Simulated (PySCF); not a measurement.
An unknown gives this computed stick spectrum. Level of theory: PySCF 2.14.0, density-fitted response routines, TDDFT wB97X-D/def2-SVPD, vertical, gas phase, core orbitals frozen in the response. Geometries: GFN2-xTB, one conformer each.

```tsv
state	ν̃ (cm⁻¹)	f	main configurations (H = HOMO, L = LUMO)
S1	58220	0.0089	H→L+1 (82%), H→L+2 (8%)
S2	59830	0.220	H→L (95%)
S3	62090	0.0085	H→L+2 (83%), H→L+1 (11%)
S4	65560	0.028	H→L+3 (88%)
S5	68540	0.0001	H-1→L (94%)
S6	71770	0.0055	H→L+4 (78%)
S7	73330	0.0000	H-2→L (81%), H-4→L (15%)
S8	73410	0.082	H→L+5 (97%)
```

Orbital energies (eV): HOMO-3 -12.45, HOMO-2 -12.04, HOMO-1 -11.60, HOMO -9.07, LUMO 2.47, LUMO+1 2.58, LUMO+2 2.82.

Question: Which candidate is it? All have the formula C4H5F.
A. `C[C@@H]1C=C1F`
B. `C=C1C[C@@H]1F`
C. `C#C[C@H](C)F`
D. `C1(CF)=CC1`
E. `FC1=CCC1`

Answer: E. Its S1, at 7.22 eV, is the highest among the candidates; the nearest of the others has S1 at 6.76 eV. S1 is HOMO→LUMO+1 (82%), HOMO→LUMO+2 (8%). Löwdin shares by element: HOMO carbon 72% or more, fluorine 11% (atoms not listed hold the other 17%); LUMO carbon 66% or more, hydrogen 9% or more, fluorine 8% (atoms not listed hold the other 17%). At the same level the other candidates give, for their lowest levels:
- `C=C1C[C@@H]1F`: 6.22 eV (f 0.001); 6.84 eV (f 0.058); 7.32 eV (f 0.381); 8.01 eV (f 0.052); 8.56 eV (f 0.018); T1 4.41 eV; HOMO -9.84, LUMO 1.27 eV
- `C[C@@H]1C=C1F`: 6.76 eV (f 0.070); 6.95 eV (f 0.021); 7.24 eV (f 0.016); 7.94 eV (f 0.010); 8.05 eV (f 0.006); T1 4.53 eV; HOMO -9.14, LUMO 2.19 eV
- `C#C[C@H](C)F`: 6.35 eV (f 0.000); 6.90 eV (f 0.002); 7.19 eV (f 0.000); 8.10 eV (f 0.070); 8.39 eV (f 0.079); T1 5.48 eV; HOMO -10.09, LUMO 2.04 eV
- `FCC1=CC1`: 6.52 eV (f 0.129); 6.83 eV (f 0.002); 7.20 eV (f 0.000); 7.65 eV (f 0.014); 7.85 eV (f 0.006); T1 4.24 eV; HOMO -9.08, LUMO 1.89 eV
Triplets come from the Tamm–Dancoff approximation.

Cost: 5 timed runs behind this (TDDFT wB97X-D/def2-SVPD; inputs of 10 atoms) took 22 to 28 s of wall time each (median 25 s), on one thread of Arm Neoverse N1. The hosts were shared with other jobs.
